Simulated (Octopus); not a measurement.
# SVWN5 (scalar, in the pseudopotentials, sg15 potentials, pseudopotentials sg15, grid spacing 0.17 angstrom) run of PH3 (phosphine), part 2 of 2

Octopus 16.4. The steps go on from the part before.

**3. The distorted shape at the same level**

geometry.xyz reads:

```xyz
4

P      0.385637    -0.495248    -0.294813
H      0.670537    -0.202748     1.064987
H     -0.965863    -0.831748    -0.019213
H     -0.090311     1.529745    -0.750961
```

Launch:

```sh
OMP_NUM_THREADS=1 octopus > gs.log
```

The program printed:

```text
Version                : 16.4
************************** Calculation Mode **************************
Input: [CalculationMode = gs]
Input: [SpinComponents = unpolarized]
******************************* Space ********************************
Octopus will run in 3 dimension(s).
Octopus will treat the system as periodic in 0 dimension(s).
Input: [AllElectronType = no]
Input: [PseudopotentialSet = sg15]
Reading Coordinates from geometry.xyz
****************************** Species *******************************
  Species 'P'
    type             : pseudopotential
    file format      : UPF2
    valence charge   : 5.0
    atomic number    :  15
    form on file     : kleinman-bylander
    lmax             : 1
    llocal           : -1
    projectors per l : 2
    total projectors : 4
    application form : kleinman-bylander
    orbitals         :  0
    bound orbitals   :  0
  Species 'H'
    type             : pseudopotential
    file format      : UPF2
    valence charge   : 1.0
    atomic number    :   1
    form on file     : kleinman-bylander
    lmax             : 0
    llocal           : -1
    projectors per l : 2
    total projectors : 2
    application form : kleinman-bylander
    orbitals         :  0
    bound orbitals   :  0
***************************** Symmetries *****************************
Symmetry elements :
Symmetry group    : C1
Input: [CurvMethod = curv_affine]
Input: [DerivativesStencil = stencil_star]
Input: [SmearingFunction = semiconducting]
Input: [SymmetrizeDensity = no]
******************************* States *******************************
Total electronic charge  =        8.000
Number of states         =        4
States block-size        =        4
************************** Parallelization ***************************
Info: Octopus will run in *serial*
******************************** Grid ********************************
Simulation Box:
  Type = minimum
  Radius  [A] =   5.000
Main mesh:
  Spacing [A] = ( 0.170, 0.170, 0.170)    volume/point [A^3] =      0.00491
  # inner mesh =     172866
  # total mesh =     230376
  Grid Cutoff [eV] =  1301.142306    Grid Cutoff [Ry] =    95.632204
Input: [StatesPack = yes]
** Warning:
**   The XCFunctional that you selected does not match the one used
**   to generate the pseudopotentials.
Input: [StatesOrthogonalization = cholesky_serial]
**************************** Theory Level ****************************
Input: [TheoryLevel = kohn_sham]
Exchange-correlation:
  Exchange
    Slater exchange (LDA)
  Correlation
    Vosko, Wilk & Nusair (VWN5) (LDA)
****************************** Hartree *******************************
Input: [DressedOrbitals = no]
The chosen Poisson solver is 'interpolating scaling functions'
Input: [FilterPotentials = filter_TS]
Info: Pseudopotential for P
  Radii for localized parts:
    local part     =  1.2 A
    non-local part =  1.5 A
    orbitals       =  0.0 A
Info: Pseudopotential for H
  Radii for localized parts:
    local part     =  1.0 A
    non-local part =  0.9 A
    orbitals       =  0.0 A
Input: [RelativisticCorrection = non_relativistic]
Input: [DFTULevel = dft_u_none]
Input: [MagneticConstrain = 0]
****************** Approximate memory requirements *******************
Mesh
  global  :       1.8 MiB
  local   :       7.0 MiB
  total   :       8.8 MiB
States
  real    :       7.0 MiB (par_kpoints + par_states + par_domains)
  complex :      14.1 MiB (par_kpoints + par_states + par_domains)
Info: Generating external potential
      done.
Input: [InteractionTiming = timing_exact]
Info: Octopus initialization completed.
Info: Starting calculation mode.
Info: Allocating ground state wave-functions
      Block       1 contains       4 states:       1 -       4
Info: Ground-state allocation done.
**************************** Eigensolver *****************************
Input: [Eigensolver = cg]
Input: [Preconditioner = pre_filter]
Input: [PreconditionerFilterFactor = 0.5000]
Input: [SubspaceDiagonalization = standard]
Input: [MixField = potential] (what to mix during SCF cycles)
Input: [MixingScheme = broyden]
Info: Mixing uses    4 steps and restarts after   20 steps.
Input: [LCAOStart = lcao_states]
Input: [LCAOScaleFactor = 1.000]
Input: [LCAOMaximumOrbitalRadius = 10.58 A]
** Warning:
**   The are no atomic orbitals available, cannot do LCAO.
Info: Unnormalized total charge =      8.036922
Info: Renormalized total charge =      8.000000
Info: Setting up Hamiltonian.
Orthogonalizing wavefunctions.
Info: Ground-state restart information will be written to 'restart/gs'.
Info: SCF using real wavefunctions.
Info: Starting SCF iteration.
*********************** SCF CYCLE ITER #    1 ************************
 etot  =  5.44840313E+02 abs_ev   =  6.47E+03 rel_ev   =  1.34E+01
 ediff =        2.00E+01 abs_dens =  1.39E+01 rel_dens =  1.73E+00
Converged eigenvectors: 0
#  State  Eigenvalue [eV]  Occupation    Error
      1        6.194057    2.000000   ( 2.1E+00)
      2       74.822918    2.000000   ( 3.9E+00)
      3       78.243929    2.000000   ( 4.1E+00)
      4       81.845930    2.000000   ( 4.0E+00)
                                                                     ^
*********************** SCF CYCLE ITER #    2 ************************
 etot  = -3.10999669E+02 abs_ev   =  6.40E+02 rel_ev   =  4.05E+00
 ediff =        3.15E+01 abs_dens =  1.33E+01 rel_dens =  1.66E+00
Converged eigenvectors: 0
#  State  Eigenvalue [eV]  Occupation    Error
      1      -31.506728    2.000000   ( 2.8E-01)
      2      -19.820981    2.000000   ( 8.0E-01)
      3      -15.636957    2.000000   ( 7.7E-01)
      4      -12.121426    2.000000   ( 8.6E-01)
                                                                     ^
[eigenvalue tables of the cycles between left out]
*********************** SCF CYCLE ITER #    3 ************************
 etot  = -3.54691440E+02 abs_ev   =  7.39E+00 rel_ev   =  4.46E-02
 ediff =        1.61E+00 abs_dens =  3.49E+00 rel_dens =  4.36E-01
*********************** SCF CYCLE ITER #    4 ************************
 etot  = -3.07859791E+02 abs_ev   =  2.55E+01 rel_ev   =  1.82E-01
 ediff =        1.72E+00 abs_dens =  1.23E+00 rel_dens =  1.54E-01
*********************** SCF CYCLE ITER #    5 ************************
 etot  = -2.87414741E+02 abs_ev   =  1.31E+01 rel_ev   =  1.03E-01
 ediff =        7.51E-01 abs_dens =  4.30E-01 rel_dens =  5.38E-02
*********************** SCF CYCLE ITER #    6 ************************
 etot  = -2.70304540E+02 abs_ev   =  1.36E+01 rel_ev   =  1.20E-01
 ediff =        6.29E-01 abs_dens =  2.05E-01 rel_dens =  2.56E-02
*********************** SCF CYCLE ITER #    7 ************************
 etot  = -2.20374823E+02 abs_ev   =  3.76E+01 rel_ev   =  4.97E-01
 ediff =        1.83E+00 abs_dens =  6.75E-01 rel_dens =  8.43E-02
*********************** SCF CYCLE ITER #    8 ************************
 etot  = -2.16362535E+02 abs_ev   =  3.03E+00 rel_ev   =  3.85E-02
 ediff =        1.47E-01 abs_dens =  6.55E-01 rel_dens =  8.19E-02
*********************** SCF CYCLE ITER #    9 ************************
 etot  = -2.19221815E+02 abs_ev   =  7.36E-01 rel_ev   =  9.26E-03
 ediff =        1.05E-01 abs_dens =  2.17E-01 rel_dens =  2.72E-02
*********************** SCF CYCLE ITER #   10 ************************
 etot  = -2.23843309E+02 abs_ev   =  1.88E+00 rel_ev   =  2.31E-02
 ediff =        1.70E-01 abs_dens =  2.12E-01 rel_dens =  2.64E-02
*********************** SCF CYCLE ITER #   11 ************************
 etot  = -2.24692686E+02 abs_ev   =  4.68E-01 rel_ev   =  5.78E-03
 ediff =        3.12E-02 abs_dens =  1.21E-01 rel_dens =  1.51E-02
*********************** SCF CYCLE ITER #   12 ************************
 etot  = -2.23933445E+02 abs_ev   =  4.84E-01 rel_ev   =  6.01E-03
 ediff =        2.79E-02 abs_dens =  1.58E-02 rel_dens =  1.97E-03
*********************** SCF CYCLE ITER #   13 ************************
 etot  = -2.23513322E+02 abs_ev   =  1.04E-01 rel_ev   =  1.29E-03
 ediff =        1.54E-02 abs_dens =  2.50E-02 rel_dens =  3.12E-03
*********************** SCF CYCLE ITER #   14 ************************
 etot  = -2.23551894E+02 abs_ev   =  4.50E-02 rel_ev   =  5.59E-04
 ediff =        1.42E-03 abs_dens =  6.40E-03 rel_dens =  8.00E-04
*********************** SCF CYCLE ITER #   15 ************************
 etot  = -2.23708699E+02 abs_ev   =  3.71E-02 rel_ev   =  4.61E-04
 ediff =        5.76E-03 abs_dens =  1.04E-02 rel_dens =  1.30E-03
*********************** SCF CYCLE ITER #   16 ************************
 etot  = -2.23728297E+02 abs_ev   =  5.71E-03 rel_ev   =  7.09E-05
 ediff =        7.20E-04 abs_dens =  1.98E-03 rel_dens =  2.47E-04
*********************** SCF CYCLE ITER #   17 ************************
 etot  = -2.23712431E+02 abs_ev   =  4.12E-03 rel_ev   =  5.13E-05
 ediff =        5.83E-04 abs_dens =  1.01E-03 rel_dens =  1.26E-04
*********************** SCF CYCLE ITER #   18 ************************
 etot  = -2.23699494E+02 abs_ev   =  2.84E-03 rel_ev   =  3.53E-05
 ediff =        4.75E-04 abs_dens =  9.89E-04 rel_dens =  1.24E-04
*********************** SCF CYCLE ITER #   19 ************************
 etot  = -2.23707447E+02 abs_ev   =  2.30E-03 rel_ev   =  2.86E-05
 ediff =        2.92E-04 abs_dens =  4.76E-04 rel_dens =  5.94E-05
*********************** SCF CYCLE ITER #   20 ************************
 etot  = -2.23710108E+02 abs_ev   =  5.86E-04 rel_ev   =  7.29E-06
 ediff =        9.78E-05 abs_dens =  1.84E-04 rel_dens =  2.30E-05
*********************** SCF CYCLE ITER #   21 ************************
 etot  = -2.23708704E+02 abs_ev   =  2.32E-04 rel_ev   =  2.88E-06
 ediff =        5.16E-05 abs_dens =  1.10E-04 rel_dens =  1.38E-05
*********************** SCF CYCLE ITER #   22 ************************
 etot  = -2.23709176E+02 abs_ev   =  2.01E-04 rel_ev   =  2.50E-06
 ediff =        1.73E-05 abs_dens =  2.05E-05 rel_dens =  2.56E-06
*********************** SCF CYCLE ITER #   23 ************************
 etot  = -2.23709469E+02 abs_ev   =  9.26E-05 rel_ev   =  1.15E-06
 ediff =        1.08E-05 abs_dens =  1.75E-05 rel_dens =  2.19E-06
*********************** SCF CYCLE ITER #   24 ************************
 etot  = -2.23709377E+02 abs_ev   =  3.45E-05 rel_ev   =  4.28E-07
 ediff =        3.40E-06 abs_dens =  4.94E-06 rel_dens =  6.17E-07
Converged eigenvectors: 0
#  State  Eigenvalue [eV]  Occupation    Error
      1      -15.713067    2.000000   ( 1.8E-07)
      2       -9.622144    2.000000   ( 1.5E-07)
      3       -8.000435    2.000000   ( 3.1E-07)
      4       -6.885196    2.000000   ( 1.5E-07)
                                                                     ^
*********************** SCF CYCLE ITER #   25 ************************
 etot  = -2.23709358E+02 abs_ev   =  1.53E-06 rel_ev   =  1.90E-08
 ediff =        6.88E-07 abs_dens =  3.90E-06 rel_dens =  4.88E-07
Converged eigenvectors: 0
#  State  Eigenvalue [eV]  Occupation    Error
      1      -15.713065    2.000000   ( 1.8E-07)
      2       -9.622144    2.000000   ( 1.6E-07)
      3       -8.000438    2.000000   ( 9.7E-08)
      4       -6.885196    2.000000   ( 1.7E-07)
                                                                     ^
Info: SCF converged in   25 iterations
** Warning:
**   Some of the states are not fully converged!
Info: Number of matrix-vector products:       1386
Octopus emitted 3 warnings.
```

Wall time 23 s (1 thread of Intel Xeon Platinum 8259CL at 2.50GHz (Skylake/Cascade Lake), shared host); peak memory 0.15 GiB.

**4. Results**

This closing draws on all 2 parts.

At SVWN5 (scalar, in the pseudopotentials, sg15 potentials, pseudopotentials sg15, grid spacing 0.17 angstrom):

| quantity | value |
| --- | --- |
| first shape: total energy | -8.28792 Eh |
| first shape: dipole moment | 0.60 D |
| first shape: HOMO energy | -6.76 eV |
| first shape: largest force on an atom | 0.705 eV/Å |
| distorted shape: total energy | -8.22117 Eh |
| distorted shape: dipole moment | 0.68 D |
| distorted shape: HOMO energy | -6.89 eV |
| distorted shape: largest force on an atom | 3.151 eV/Å |
| energy change with the P1–H4 bond stretched from 1.420 to 2.130 Å | 1.816 eV |

What this shows: One bond (distorted shape) is far stretched, which a spin-restricted single reference describes badly; a broken-symmetry solution may lie lower. With the P1–H4 bond stretched from 1.420 to 2.130 Å the energy rises by 1.82 eV (42 kcal/mol). The first shape isn't relaxed at this level, so the change isn't measured from a minimum. A restricted reference can't describe the breaking bond well at this length. The largest force (first shape) is 0.70 eV/Å: the shape isn't a stationary point for this species at this level.
